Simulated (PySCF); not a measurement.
# B2PLYP/aug-cc-pVDZ run of C2H5F (SMILES CCF)

What is the vertical electron affinity of C2H5F at B2PLYP/aug-cc-pVDZ? 

The calculation is run with PySCF 2.14.0.

1 further run of the same task is left out (set aside as unsound or not needed). Runs told in other sessions of the task aren't counted.

## Step 1: The system as given

C2H5F: 8 atoms, total charge 0, spin state singlet. As SMILES, `CCF`. Geometry: relaxed at PBE0-D4/def2-TZVP.

Bond lengths: C1–C2 1.504 Å, C2–F3 1.386 Å, C1–H4 1.093 Å, C1–H5 1.092 Å, C1–H6 1.091 Å, C2–H7 1.094 Å, C2–H8 1.094 Å. Some angles: C1–C2–F3 110.1°, C1–C2–H7 111.6°, C1–C2–H8 111.6°, F3–C2–H7 107.4°, F3–C2–H8 107.4°, C2–C1–H4 109.9°, C2–C1–H5 110.8°, C2–C1–H6 110.8°, H7–C2–H8 108.6°, H4–C1–H5 108.4°.

## Step 2: A single-point energy at B2PLYP/aug-cc-pVDZ

run.py

```python
from pyscf import gto, dft, mp

mol = gto.M(
    atom='''
C     -0.815795     1.071286    -0.500022
C      0.715072    -1.132135     0.435582
F      3.143181    -0.352245     1.032735
H     -2.728576     0.448621    -0.968674
H      0.035149     1.886892    -2.192838
H     -0.945430     2.537902     0.944485
H      0.876833    -2.610657    -1.001177
H     -0.106392    -1.957756     2.144461
''',
    charge=0,
    verbose=3,
    basis='aug-cc-pvdz',
    unit='bohr',
    max_memory=1860,
)

calc0 = dft.RKS(mol, xc='0.53*HF + 0.47*B88, 0.73*LYP')
calc0.grids.level = 5
calc0.conv_tol = 1e-10
calc0.kernel()
if not calc0.converged:
    calc0 = calc0.newton().run(calc0.mo_coeff, calc0.mo_occ)

pt = mp.MP2(calc0, frozen=3).run()
e_tot = calc0.e_tot + 0.27 * pt.e_corr
print('PT2 part  %.8f' % (0.27 * pt.e_corr))
print('Final energy', e_tot)
```

Started as:

```console
$ OMP_NUM_THREADS=1 python run.py
```

Log:

```text
converged SCF energy = -178.754214881819
E(RMP2) = -179.364400031116  E_corr = -0.610185149297118
E(SCS-RMP2) = -179.357882269236  E_corr = -0.603667387417187
PT2 part  -0.16474999
Final energy -178.91896487212932
```

Wall time 20 s (1 thread of Arm Neoverse V2, shared host); peak memory 0.6 GiB.

## Step 3: The doublet anion, same level

job.py

```python
from pyscf import gto, dft, mp

mol = gto.Mole()
mol.atom = [
    ('C', (-0.431700, 0.566900, -0.264600)),
    ('C', (0.378400, -0.599100, 0.230500)),
    ('F', (1.663300, -0.186400, 0.546500)),
    ('H', (-1.443900, 0.237400, -0.512600)),
    ('H', (0.018600, 0.998500, -1.160400)),
    ('H', (-0.500300, 1.343000, 0.499800)),
    ('H', (0.464000, -1.381500, -0.529800)),
    ('H', (-0.056300, -1.036000, 1.134800)),
]
mol.charge = -1
mol.max_memory = 1860
mol.basis = 'aug-cc-pvdz'
mol.spin = 1
mol.verbose = 3
mol.build()

ks = dft.UKS(mol)
ks.xc = '0.53*HF + 0.47*B88, 0.73*LYP'
ks.conv_tol = 1e-10
ks.grids.level = 5
ks.kernel()
if not ks.converged:
    ks = ks.newton().run(ks.mo_coeff, ks.mo_occ)

pt = mp.MP2(ks, frozen=3).run()
e_tot = ks.e_tot + 0.27 * pt.e_corr
print('PT2 part  %.8f' % (0.27 * pt.e_corr))
print('Final energy', e_tot)
```

Started as:

```console
$ OMP_NUM_THREADS=1 python job.py
```

Log:

```text
converged SCF energy = -178.725250447116  <S^2> = 0.75008478  2S+1 = 2.0000848
E(UMP2) = -179.343889636422  E_corr = -0.618639189306365
E(SCS-UMP2) = -179.335382068242  E_corr = -0.610131621126819
PT2 part  -0.16703258
Final energy -178.89228302822835
```

Wall time 54 s (1 thread of Arm Neoverse V2, shared host); peak memory 0.62 GiB.

## Step 4: What came out

Level: B2PLYP/aug-cc-pVDZ, 3 core orbitals frozen.

| quantity | value |
| --- | --- |
| singlet C2H5F: total energy | -178.91896 Eh |
| singlet C2H5F: dipole moment (SCF part) | 2.03 D |
| singlet C2H5F: HOMO energy (SCF part's orbitals) | -10.99 eV |
| singlet C2H5F: LUMO energy (SCF part's orbitals) | 0.33 eV |
| singlet C2H5F: HOMO–LUMO gap (SCF part's orbitals) | 11.32 eV |
| doublet anion: total energy | -178.89228 Eh |
| doublet anion: HOMO energy (SCF part's orbitals) (highest over α and β) | 1.38 eV |
| doublet anion: LUMO energy (SCF part's orbitals) (lowest over α and β) | 3.01 eV |
| doublet anion: ⟨S²⟩ | 0.750 |
| vertical electron affinity (to the doublet anion) | -0.726 eV |

**Reading.** The anion lies 0.73 eV (70.1 kJ/mol) above the neutral: the electron isn't bound at this level, and such a value depends on the basis. Mulliken charges (singlet C2H5F) run from -0.51 on F3 to +1.02 on C2; in a basis this large or diffuse they mean little. Mulliken charges (doublet anion) run from -1.30 on H4 to +1.97 on C2; in a basis this large or diffuse they mean little. The HOMO (doublet anion) lies at positive energy, 1.38 eV, from the functional's self-interaction, a short basis or an electron that isn't bound; only total energies against the neutral tell.
